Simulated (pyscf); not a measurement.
F atom (F•) + F–N(F)–F -> F–N(F)–F + F atom (F•) (substitution at N; doublet surface; F–N broken, F–N formed). Structures and frequencies: ωB97X-D3(BJ)/def2-SVP in PySCF. MP2 and CC: frozen core, UHF for open shells. ΔMP2 is the change of the MP2 total energy from the triple- to the quadruple-zeta basis. Energies in eV from the separated reactants.

```
level                             barrier  reaction energy
--------------------------------  -------  ---------------
ωB97X-D3(BJ)/def2-TZVP               0.41             0.00
PBE/def2-TZVP                       -0.41             0.00
r²SCAN/def2-TZVP                      ___             0.00
ωB97M-D3(BJ)/def2-TZVP               0.47             0.00
CCSD/def2-TZVPP                      0.87             0.00
CCSD(T)/def2-TZVPP                   0.66             0.00
CCSD(T)/def2-TZVPP + ΔMP2(QZVPP)      ___             0.00
```

Q: Some entries are withheld; supply them.

A: 
- r²SCAN/def2-TZVP, barrier: -0.12
- CCSD(T)/def2-TZVPP + ΔMP2(QZVPP), barrier: 0.62

Reactants and products are the same species, so the reaction energy is zero by symmetry and the forward and reverse barriers are equal. At PBE and r²SCAN this geometry lies under the separated reactants. These are single points on the ωB97X-D3(BJ) saddle, so they don't tell whether either level has a saddle of its own here, or a barrier from a complex. This is the saddle that the search found; another between the same sides may lie lower. The angle at the attacked N is 144°. The CCSD(T) − MP2 part came from the unnamed code, without density fitting, on the same reference. A UHF reference is spin-contaminated (<S²> up to 1.04), which harms MP2 most. Left out: the spin-orbit lowering of F.
